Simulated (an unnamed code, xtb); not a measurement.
## Isomers of C3H5Cl2 in order of energy

8 gas-phase structures of C3H5Cl2, from a drawn sample of its isomers (lower ones may exist). Each was relaxed with GFN2-xTB; where two conformers were screened, the lower at r2SCAN-D4/def2-SVP is listed:

A. `C[C@H](Cl)[CH]Cl`, a doublet
B. `[CH2]C(C)(Cl)Cl`, a doublet
C. `C[CH]C(Cl)Cl`, a doublet
D. `Cl[CH]CCCl`, a doublet
E. `CC[C](Cl)Cl`, a doublet
F. `C[C](Cl)CCl`, a doublet
G. `ClC[CH]CCl`, a doublet
H. `[CH2][C@H](Cl)CCl`, a doublet

Estimate their order in r2SCAN-D4/def2-SVP energy at these geometries, lowest first.

Calculated order at r2SCAN-D4/def2-SVP: F (0.0), E (2.2), A (2.8), D (5.8), G (6.9), C (7.7), B (8.2), H (8.7) kcal/mol. Less than 1 kcal/mol parts E and A; G and C; C and B; B and H, so the order within those pairs means little.

Energies above the lowest of each column, in kcal/mol; the last columns are at B3LYP-D3(BJ)/def2-SVP geometries and were run for some of them only (a dash: not run or not comparable):

```tsv
structure	GFN2-xTB	HF/STO-3G	r2SCAN-D4/def2-SVP	B3LYP-D3(BJ)/def2-SVP	CCSD(T)/def2-SVP + ΔMP2/def2-TZVPP
F	0.2	0.5	0.0	0.0	0.0
E	0.0	0.0	2.2	2.7	2.3
A	4.1	4.2	2.8	3.1	2.4
D	9.3	1.6	5.8	5.8	–
G	9.4	1.9	6.9	–	–
C	9.7	10.1	7.7	–	–
B	11.0	9.5	8.2	–	–
H	14.8	7.3	8.7	–	–
```

CCSD(T)/def2-SVP + ΔMP2/def2-TZVPP puts F lowest of those it was run on; HF/STO-3G picks E. Flexible structures stand in one conformer each, not always the lowest. Frequencies (B3LYP-D3(BJ)/def2-SVP) were run for A, E, F alone. Open shells are spin-unrestricted. ΔMP2 is the change of the MP2 energy from the smaller to the larger basis.

Over these structures GFN2-xTB departs from r2SCAN-D4/def2-SVP by 1.7 kcal/mol on average once a common shift is removed. The r2SCAN-D4/def2-SVP energy: about 5.4 s on a shared host (unnamed code, xtb 6.7.1).

Hardware used for the timed runs behind this: 2 threads of Intel Xeon at 2.5 GHz (Skylake/Cascade Lake). The machines were shared with other jobs. The unnamed code was a development build.
